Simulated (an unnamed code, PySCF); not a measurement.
## Smallest direct gap on the k points sampled of diamond-structure Si at several levels of theory

No measured gap is given here for comparison.

```
level (code)                               value (eV)  cell (Å³/atom)
----------------------------------------  -----------  --------------
PBE (unnamed code)                                     2.56           20.01
r²SCAN+rVV10 (unnamed code)                            2.73           20.07
dielectric-dependent PBE hybrid (unnamed code)         2.98           20.01
Hartree–Fock (unnamed code)                            9.04           20.01
G0W0@PBE (PySCF)                          3.31 ± 0.03           20.01
```

At these levels the smallest gap is indirect and lower: PBE 0.57, r²SCAN+rVV10 0.73, dielectric-dependent PBE hybrid 0.93, Hartree–Fock 6.34, G0W0@PBE 1.28 eV. Computed values are for a static lattice.  The dielectric-dependent PBE hybrid took an exact-exchange fraction of 0.078 (1/ε∞ as computed). A ± on a computed value is a rough bar: the spread of its extrapolation, a floor set from checks against published values, or a statistical error. Values are at the measured cell; r²SCAN+rVV10 at the level's own equilibrium cell. Cutoffs and k meshes differ between the levels. The unnamed code's density-functional and Hartree–Fock values are scalar-relativistic unless marked +SOC, with PAW data made under PBE.

The unnamed code is a quantum-chemistry and plane-wave program.
